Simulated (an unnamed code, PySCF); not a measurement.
Species: CClF$_{2}$, net charge 0, doublet state. SMILES: F[C](F)Cl
Geometry: optimised at B3LYP-D3(BJ)/def2-TZVP (unnamed code).

Wanted: enthalpy of formation at 298 K, in kcal/mol. Conventions: open shells spin-unrestricted; non-relativistic; no dispersion term unless named; 6-31G* and kin with 6d, 5d where marked; frozen cores in correlated levels; spin-orbit terms left out. CBS marks a two-point X^-3 extrapolation of the correlation energy; Hartree-Fock from the larger set. [CCSD(T)-MP2]/basis is that difference in the basis named. Ab initio and DFT rows: single points at B3LYP-D3(BJ) geometries (unnamed code), with unscaled harmonic terms from B3LYP/6-31G* (unnamed code) at its own minima, enthalpies of formation by atomisation with measured atoms.

| species | coefficient | E at B3LYP/6-31G* (unnamed code), Eh | E at M06-2X/def2-TZVPD (PySCF), Eh | H(298 K) - E, kcal/mol |
|---|---|---|---|---|
| F[C](F)Cl | +1 | -697.90431 | -697.94113 | 9.44 |
| C atom | -1 | -37.84628 | -37.84258 | - |
| Cl atom | -1 | -460.13624 | -460.13314 | - |
| F atom | -2 | -99.71553 | -99.73422 | - |

The atoms take no thermal term, since their enthalpies of formation at 0 K are used: the result is the sum of coefficient times E, plus the molecule's thermal term, plus number times (enthalpy of formation minus H(298) - H(0)) over the atoms. Measured values of the atoms (G2/97 table in ASE), kcal/mol:

```json
[
 {"atom": "C", "number": "1", "enthalpy of formation of the gas at 0 K": "169.98", "H(298) - H(0) of the element's standard state": "0.25"},
 {"atom": "Cl", "number": "1", "enthalpy of formation of the gas at 0 K": "28.59", "H(298) - H(0) of the element's standard state": "1.10"},
 {"atom": "F", "number": "2", "enthalpy of formation of the gas at 0 K": "18.47", "H(298) - H(0) of the element's standard state": "1.05"}
]
```

Coupled cluster (unnamed code) is a level with limits of its own, used here on species with T1 under 0.025 (0.045 for open shells) and stable references: RI-MP2/CBS(cc-pV(T+d)Z,cc-pV(Q+d)Z)+[CCSD(T)-MP2]/cc-pV(T+d)Z. Value to compare with, RI-MP2/CBS(cc-pV(T+d)Z,cc-pV(Q+d)Z)+[CCSD(T)-MP2]/cc-pV(T+d)Z (unnamed code): -66.0 kcal/mol. 1 Eh = 627.5095 kcal/mol.

### Question
Work the quantity out at each level, and compare with RI-MP2/CBS(cc-pV(T+d)Z,cc-pV(Q+d)Z)+[CCSD(T)-MP2]/cc-pV(T+d)Z (unnamed code).

### Answer

- B3LYP/6-31G*: the sum of coefficient times E is -0.49073 Eh, or -307.94 kcal/mol; the thermal terms add 9.44; the atoms' measured terms add 232.06. Result: -66.4 kcal/mol. Its difference against RI-MP2/CBS(cc-pV(T+d)Z,cc-pV(Q+d)Z)+[CCSD(T)-MP2]/cc-pV(T+d)Z (unnamed code) is -0.4 kcal/mol.
- M06-2X/def2-TZVPD: the sum of coefficient times E is -0.49697 Eh, or -311.85 kcal/mol; the thermal terms add 9.44; the atoms' measured terms add 232.06. Result: -70.4 kcal/mol. Its difference against RI-MP2/CBS(cc-pV(T+d)Z,cc-pV(Q+d)Z)+[CCSD(T)-MP2]/cc-pV(T+d)Z (unnamed code) is -4.4 kcal/mol.
